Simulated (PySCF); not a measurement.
**SiO2 (silicon dioxide molecule) at 6 levels**

Aim: a comparison of 6 runs (HF/STO-3G, B2PLYP/cc-pVTZ, CAM-B3LYP/cc-pVTZ, M06-2X/cc-pVTZ, wB97X/cc-pVTZ, SCS-MP2/cc-pVTZ) of SiO2 (silicon dioxide molecule). 

The calculation is run with PySCF 2.14.0.

2 further runs of the same task are left out: 2 set aside as unsound or not needed.

**1. The structure to begin with**

The species is SiO2 (3 atoms), meant as a singlet with charge 0. SMILES: `O=[Si]=O`. The shape is that of a PBE0-D4/def2-TZVP optimisation.

Bond lengths: O1–Si2 1.506 Å, Si2–O3 1.506 Å. Angles: O1–Si2–O3 180.0°.

**2. The energy at HF/STO-3G (run 1)**

job.py

```python
# O=[Si]=O
from pyscf import gto

system = gto.M(
    atom=[
    ('O', (0.697730, 1.229600, 0.518760)),
    ('Si', (-0.000010, 0.000000, -0.000000)),
    ('O', (-0.697730, -1.229610, -0.518760)),
],
    basis='sto-3g',
    max_memory=1860,
    verbose=3,
)

hf = system.RHF()
hf.conv_tol = 1e-10
hf.kernel()
if not hf.converged:
    hf = hf.newton().run(hf.mo_coeff, hf.mo_occ)

e_final = hf.e_tot
print('E(%s) = %.9f' % ('HF', e_final))
```

On the command line:

```
OMP_NUM_THREADS=1 python job.py
```

Log:

```text
converged SCF energy = -433.136469636082
E(HF) = -433.136469636
```

Run time: 0.71 s. Hardware: 1 thread of Arm Neoverse V2, shared host; peak memory 0.12 GiB.

**3. A single-point energy at B2PLYP/cc-pVTZ (run 2)**

job.py

```python
from pyscf import gto, dft, mp

mol = gto.Mole()
mol.atom = '''
O    0.697730   1.229600   0.518760
Si  -0.000010   0.000000   0.000000
O   -0.697730  -1.229610  -0.518760
'''
mol.verbose = 3
mol.max_memory = 1860
mol.basis = 'cc-pvtz'
mol.charge = 0
mol.build()

mf = dft.RKS(mol, xc='0.53*HF + 0.47*B88, 0.73*LYP')
mf.grids.level = 5
mf.conv_tol = 1e-10
mf.kernel()
if not mf.converged:
    mf = mf.newton().run(mf.mo_coeff, mf.mo_occ)

pt = mp.MP2(mf, frozen=7).run()
etot = mf.e_tot + 0.27 * pt.e_corr
print('PT2 part  %.8f' % (0.27 * pt.e_corr))
print(f'total energy: {etot:.8f} hartree')
```

On the command line:

```
OMP_NUM_THREADS=1 python job.py
```

Log:

```text
converged SCF energy = -439.617398020207
E(RMP2) = -440.353189588939  E_corr = -0.735791568731953
E(SCS-RMP2) = -440.328470285464  E_corr = -0.71107226525721
PT2 part  -0.19866372
total energy: -439.81606174 hartree
```

It took 11 s on 1 thread of Arm Neoverse V2, shared host; peak memory 0.45 GiB.

Runs 3 to 5 aren't shown in full; the table further down has their settings and results.

**4. The energy at SCS-MP2/cc-pVTZ (run 6)**

calc.py

```python
# O=[Si]=O
from pyscf import gto, mp

mol = gto.M(
    atom='O 0.697730 1.229600 0.518760; Si -0.000010 0.000000 -0.000000; O -0.697730 -1.229610 -0.518760',
    verbose=4,
    charge=0,
    max_memory=1860,
    basis='cc-pvtz',
)

mf = mol.RHF()
mf.conv_tol = 1e-10
mf.kernel()
if not mf.converged:
    mf = mf.newton().run(mf.mo_coeff, mf.mo_occ)

pt = mp.MP2(mf, frozen=7).run()
e_final = mf.e_tot + 1.2 * pt.e_corr_os + pt.e_corr_ss / 3
print(f'total energy: {e_final:.8f} hartree')
```

On the command line:

```
OMP_NUM_THREADS=1 python calc.py
```

Log:

```text
PySCF version 2.14.0

[... 57 lines left out ...]
converged SCF energy = -438.719109564369
[... 1 line left out ...]
******** <class 'pyscf.mp.mp2.RMP2'> ********
nocc = 8, nmo = 87
frozen orbitals 7
E(RMP2) = -439.306275069952  E_corr = -0.587165505583261
E(SCS-RMP2) = -439.288737982113  E_corr = -0.569628417743867
E_corr(same-spin) = -0.155734833410822
E_corr(oppo-spin) = -0.431430672172439
total energy: -439.28873798 hartree
```

Wall time 2 s (1 thread of Arm Neoverse V2, shared host); peak memory 0.21 GiB.

**5. Overview of the runs**

```csv
run,level,frozen core orbitals,integration grid,energy (Eh),dipole moment (D) of the reference,HOMO energy (eV),LUMO energy (eV),wall time
1,HF/STO-3G,–,–,-433.136470,0.00,-7.80,8.03,0.71 s
2,B2PLYP/cc-pVTZ,7,5,-439.816062,0.00,-11.29,-2.04,11 s
3,CAM-B3LYP/cc-pVTZ,–,5,-439.973837,0.00,-11.28,-2.25,16 s
4,M06-2X/cc-pVTZ,–,5,-439.941660,0.00,-11.46,-2.32,21 s
5,wB97X/cc-pVTZ,–,5,-439.962156,0.00,-12.29,-1.06,16 s
6,SCS-MP2/cc-pVTZ,7,–,-439.288738,0.00,-13.79,0.20,2 s
```

**6. Outcome**

| quantity | value |
| --- | --- |
| run 6: total energy | -439.28874 Eh |
| run 6: dipole moment (Hartree–Fock density) | 0.00 D |
| run 6: HOMO energy (Hartree–Fock orbitals) | -13.79 eV |
| run 6: LUMO energy (Hartree–Fock orbitals) | 0.20 eV |
| run 6: HOMO–LUMO gap (Hartree–Fock orbitals) | 14.00 eV |
| run 6: correlation energy (7 core orbitals frozen) | -569.6 mEh |

Over runs 1, 2, 3, 4, 5 the HOMO–LUMO gap runs from 9.04 eV (CAM-B3LYP/cc-pVTZ) to 15.84 eV (HF/STO-3G). The two ends differ in method and basis. Totals of different functionals can't be ranked against each other. In run 1 the basis is minimal, so the values are rough. All runs together took 67 s, the longest 21 s.
